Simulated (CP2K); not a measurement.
# C3H9N (SMILES CCCN): BLYP-D3(BJ)/DZVP-MOLOPT-SR-GTH (core potential)

What is the energy change on altering one bond length of C3H9N at BLYP-D3(BJ)/DZVP-MOLOPT-SR-GTH (core potential)? 

The calculation is run with CP2K 2026.2.

1 further run of the same task is left out (set aside as unsound or not needed).

### 1 The system as given

C3H9N has 13 atoms, charge 0, and is taken as a singlet. As SMILES, `CCCN`. The coordinates come from a PBE0-D4/def2-TZVP relaxation. This is one conformer, not always the lowest.

Bond lengths: C1–C2 1.519 Å, C2–C3 1.526 Å, C3–N4 1.453 Å, C1–H5 1.092 Å, C1–H6 1.094 Å, C1–H7 1.093 Å, C2–H8 1.097 Å, C2–H9 1.096 Å, C3–H10 1.096 Å, C3–H11 1.095 Å, N4–H12 1.013 Å, N4–H13 1.012 Å. Some angles: C1–C2–C3 113.6°, C2–C3–N4 116.6°, C1–C2–H8 109.8°, C1–C2–H9 109.6°, C3–C2–H8 108.9°, C3–C2–H9 108.5°, C2–C1–H5 111.5°, C2–C1–H6 111.0°, C2–C1–H7 111.6°, C2–C3–H10 109.2°.

### 2 The energy at BLYP-D3(BJ)/DZVP-MOLOPT-SR-GTH (core potential)

File run.inp:

```
&GLOBAL
    PROJECT run
    RUN_TYPE ENERGY
    PRINT_LEVEL MEDIUM
&END GLOBAL

&FORCE_EVAL
    METHOD QS
    &DFT
        BASIS_SET_FILE_NAME BASIS_MOLOPT
        POTENTIAL_FILE_NAME GTH_POTENTIALS
        &QS
            METHOD GPW
            EPS_DEFAULT 1.0E-10
        &END QS
        &MGRID
            CUTOFF 400
            REL_CUTOFF 50
            NGRIDS 4
        &END MGRID
        &POISSON
            PERIODIC NONE
            POISSON_SOLVER MULTIPOLE
        &END POISSON
        &SCF
            SCF_GUESS ATOMIC
            EPS_SCF 1.0E-06
            MAX_SCF 100
            ADDED_MOS 10
            &DIAGONALIZATION
                ALGORITHM STANDARD
            &END DIAGONALIZATION
            &MIXING
                METHOD BROYDEN_MIXING
                ALPHA 0.3
                NBUFFER 4
            &END MIXING
        &END SCF
        &XC
            &XC_FUNCTIONAL BLYP
            &END XC_FUNCTIONAL
            &VDW_POTENTIAL
                POTENTIAL_TYPE PAIR_POTENTIAL
                &PAIR_POTENTIAL
                    TYPE DFTD3(BJ)
                    PARAMETER_FILE_NAME dftd3.dat
                    REFERENCE_FUNCTIONAL BLYP
                    R_CUTOFF 15
                &END PAIR_POTENTIAL
            &END VDW_POTENTIAL
        &END XC
        &PRINT
            &MOMENTS
                PERIODIC F
                REFERENCE COM
                MAX_MOMENT 1
            &END MOMENTS
            &MO ON
                ENERGIES T
                OCCUPATION_NUMBERS T
                NDIGITS 6
                &EACH
                    QS_SCF 0
                &END EACH
                ADD_LAST NUMERIC
            &END MO
            &HIRSHFELD OFF
            &END HIRSHFELD
        &END PRINT
    &END DFT
    &SUBSYS
        &CELL
            ABC 11.2 10.2 10.3
            PERIODIC NONE
        &END CELL
        &COORD
            C      4.488200     5.300000     5.863350
            C      5.567800     4.289500     5.516650
            C      6.965200     4.895900     5.421250
            N      7.170100     5.900700     4.392150
            H      3.507100     4.826700     5.941750
            H      4.698900     5.787500     6.820150
            H      4.409200     6.081400     5.102650
            H      5.326400     3.800600     4.564750
            H      5.583500     3.495500     6.272250
            H      7.227800     5.348500     6.384250
            H      7.692900     4.095100     5.255650
            H      6.932300     5.529600     3.479850
            H      6.575200     6.704500     4.547850
        &END COORD
        &KIND C
            BASIS_SET DZVP-MOLOPT-SR-GTH-q4
            POTENTIAL GTH-BLYP-q4
        &END KIND
        &KIND N
            BASIS_SET DZVP-MOLOPT-SR-GTH-q5
            POTENTIAL GTH-BLYP-q5
        &END KIND
        &KIND H
            BASIS_SET DZVP-MOLOPT-SR-GTH-q1
            POTENTIAL GTH-BLYP-q1
        &END KIND
    &END SUBSYS
&END FORCE_EVAL
```

Command:

```console
$ OMP_NUM_THREADS=1 cp2k.psmp -i run.inp -o run.out
```

Standard output, cut to the lines that bear on the results:

```text
CP2K| version string:                                       CP2K version 2026.2
[...]
 GLOBAL| Method name                                                        CP2K
[...]
 GLOBAL| Run type                                                         ENERGY
[...]
 DFT| Spin restricted Kohn-Sham (RKS) calculation                            RKS
 DFT| Multiplicity                                                             1
[...]
 DFT| Charge                                                                   0
[...]
 FUNCTIONAL| BECKE88:
 FUNCTIONAL| LYP:
[...]
 QS| Method:                                                                 GPW
[...]
 QS| Density cutoff [a.u.]:                                                200.0
[...]
 QS| Relative density cutoff [a.u.]:                                        25.0
[...]
                             - Atoms:                                         13
[...]
                             - Spherical basis functions:                     97
[...]
 Number of electrons:                                                         26
[...]
     1 NoMix/Diag. 0.30E+00    2.3     0.89724666       -30.9865916859 -3.10E+01
[...]
    19 Broy./Diag. 0.30E+00    1.8     0.00000069       -32.2849338663 -3.88E-06
  *** SCF run converged in    19 steps ***
[...]
  Overlap energy of the core charge distribution:               0.00000207458601
  Self energy of the core charge distribution:                -77.67863718959870
  Core Hamiltonian energy:                                     24.74601665525280
  Hartree energy:                                              31.65370348181509
  Exchange-correlation energy:                                -10.98883094406914
  Dispersion energy:                                           -0.01718794427767
  Total energy:                                               -32.28493386629162
[...]
                     Mulliken Population Analysis
 #  Atom  Element  Kind  Atomic population                           Net charge
       1     C        1          4.241320                             -0.241320
       2     C        1          4.134838                             -0.134838
       3     C        1          4.125917                             -0.125917
       4     N        2          5.172573                             -0.172573
       5     H        3          0.929244                              0.070756
       6     H        3          0.932491                              0.067509
       7     H        3          0.939079                              0.060921
       8     H        3          0.931527                              0.068473
       9     H        3          0.926599                              0.073401
      10     H        3          0.927159                              0.072841
      11     H        3          0.925946                              0.074054
      12     H        3          0.904412                              0.095588
[...]
  Dipole moment [Debye]
    X= -0.1262205E+01 Y= -0.4478284E+00 Z= -0.1336360E-01  Total=      1.3393616
 ENERGY| Total FORCE_EVAL ( QS ) energy [hartree]            -32.284933866291624
[...]
```

Wall time 44 s (1 thread of AMD EPYC 7R43 (Zen 3), shared host); peak memory 1.3 GiB.

### 3 The distorted shape, same level

File run.inp:

```
&GLOBAL
    PROJECT_NAME run
    RUN_TYPE ENERGY
    PRINT_LEVEL MEDIUM
&END GLOBAL

&FORCE_EVAL
    METHOD QUICKSTEP
    &DFT
        BASIS_SET_FILE_NAME BASIS_MOLOPT
        POTENTIAL_FILE_NAME GTH_POTENTIALS
        ! Quickstep
        &QS
            METHOD GPW
            EPS_DEFAULT 1.0E-10
        &END QS
        ! real-space grids
        &MGRID
            CUTOFF 400
            REL_CUTOFF 50
            NGRIDS 4
        &END MGRID
        &POISSON
            PERIODIC NONE
            POISSON_SOLVER MULTIPOLE
        &END POISSON
        ! self-consistent field
        &SCF
            SCF_GUESS ATOMIC
            EPS_SCF 1.0E-06
            MAX_SCF 30
            &OT
                MINIMIZER DIIS
                PRECONDITIONER FULL_ALL
            &END OT
            &OUTER_SCF
                EPS_SCF 1.0E-06
                MAX_SCF 8
            &END OUTER_SCF
        &END SCF
        ! functional
        &XC
            &XC_FUNCTIONAL BLYP
            &END XC_FUNCTIONAL
            &VDW_POTENTIAL
                POTENTIAL_TYPE PAIR_POTENTIAL
                &PAIR_POTENTIAL
                    TYPE DFTD3(BJ)
                    PARAMETER_FILE_NAME dftd3.dat
                    REFERENCE_FUNCTIONAL BLYP
                    R_CUTOFF 15
                &END PAIR_POTENTIAL
            &END VDW_POTENTIAL
        &END XC
        ! extra output
        &PRINT
            &MOMENTS
                PERIODIC F
                REFERENCE COM
                MAX_MOMENT 1
            &END MOMENTS
            &MO_CUBES
                NLUMO 1
                NHOMO -1
                WRITE_CUBE F
            &END MO_CUBES
            &HIRSHFELD OFF
            &END HIRSHFELD
        &END PRINT
    &END DFT
    &SUBSYS
        ! box in angstrom
        &CELL
            ABC 11.2 10.6 10.3
            PERIODIC NONE
        &END CELL
        &COORD
            C     -1.080434    -0.180121     0.431846
            C     -0.000834    -1.190621     0.085146
            C      1.396566    -0.584221    -0.010254
            N      1.601466     0.420579    -1.039354
            H     -2.061534    -0.653421     0.510246
            H     -0.869734     0.307379     1.388646
            H     -1.159434     0.601279    -0.328854
            H     -0.242234    -1.679521    -0.866754
            H      0.014866    -1.984621     0.840746
            H      1.659166    -0.131621     0.952746
            H      2.124266    -1.385021    -0.175854
            H      1.363666     0.049479    -1.951654
            H      0.709100     1.626300    -0.805800
        &END COORD
        &TOPOLOGY
            &CENTER_COORDINATES
            &END CENTER_COORDINATES
        &END TOPOLOGY
        &KIND C
            BASIS_SET DZVP-MOLOPT-SR-GTH-q4
            POTENTIAL GTH-BLYP-q4
        &END KIND
        &KIND N
            BASIS_SET DZVP-MOLOPT-SR-GTH-q5
            POTENTIAL GTH-BLYP-q5
        &END KIND
        &KIND H
            BASIS_SET DZVP-MOLOPT-SR-GTH-q1
            POTENTIAL GTH-BLYP-q1
        &END KIND
    &END SUBSYS
&END FORCE_EVAL
```

Command:

```console
$ OMP_NUM_THREADS=1 cp2k.psmp -i run.inp > run.out 2>&1
```

Standard output, cut to the lines that bear on the results:

```text
CP2K| version string:                                       CP2K version 2026.2
[...]
 GLOBAL| Method name                                                        CP2K
[...]
 GLOBAL| Run type                                                         ENERGY
[...]
 DFT| Spin restricted Kohn-Sham (RKS) calculation                            RKS
 DFT| Multiplicity                                                             1
[...]
 DFT| Charge                                                                   0
[...]
 FUNCTIONAL| BECKE88:
 FUNCTIONAL| LYP:
[...]
 QS| Method:                                                                 GPW
[...]
 QS| Density cutoff [a.u.]:                                                200.0
[...]
 QS| Relative density cutoff [a.u.]:                                        25.0
[...]
                             - Atoms:                                         13
[...]
                             - Spherical basis functions:                     97
[...]
 Number of electrons:                                                         26
[...]
     1 OT DIIS     0.15E+00    2.2     0.18430414       -28.9595978619 -2.90E+01
[...]
    27 OT DIIS     0.15E+00    2.6     0.00000092       -32.2094107377 -1.14E-10
  *** SCF run converged in    27 steps ***
[...]
  Overlap energy of the core charge distribution:               0.00000198622578
  Self energy of the core charge distribution:                -77.67863718959870
  Core Hamiltonian energy:                                     24.38968130439354
  Hartree energy:                                              31.95553743011565
  Exchange-correlation energy:                                -10.85768632973050
  Dispersion energy:                                           -0.01830793913985
  Total energy:                                               -32.20941073773408
[...]
  Dipole moment [Debye]
    X= -0.1257372E+01 Y= -0.5784192E+00 Z=  0.7778762E-01  Total=      1.3862196
[...]
 HOMO - LUMO gap [eV] :    4.347131
 ENERGY| Total FORCE_EVAL ( QS ) energy [hartree]            -32.209410737734082
[...]
```

Wall time 71 s (1 thread of AMD EPYC 7R43 (Zen 3), shared host); peak memory 0.95 GiB.

### 4 Summary of results

Level: BLYP-D3(BJ)/DZVP-MOLOPT-SR-GTH (core potential).

| quantity | value |
| --- | --- |
| first shape: total energy | -32.28493 Eh |
| first shape: dipole moment | 1.34 D |
| first shape: HOMO energy | -5.11 eV |
| first shape: LUMO energy | 2.76 eV |
| first shape: HOMO–LUMO gap | 7.88 eV |
| first shape: dispersion energy | -45.13 kJ/mol |
| distorted shape: total energy | -32.20941 Eh |
| distorted shape: dipole moment | 1.39 D |
| distorted shape: HOMO energy | -5.06 eV |
| distorted shape: LUMO energy | -0.71 eV |
| distorted shape: HOMO–LUMO gap | 4.35 eV |
| distorted shape: dispersion energy | -48.07 kJ/mol |
| energy change with the N4–H13 bond stretched from 1.012 to 1.518 Å | 2.055 eV |

In words: With the N4–H13 bond stretched from 1.012 to 1.518 Å the energy rises by 2.06 eV (47 kcal/mol). The first shape isn't relaxed at this level, so the change isn't measured from a minimum.
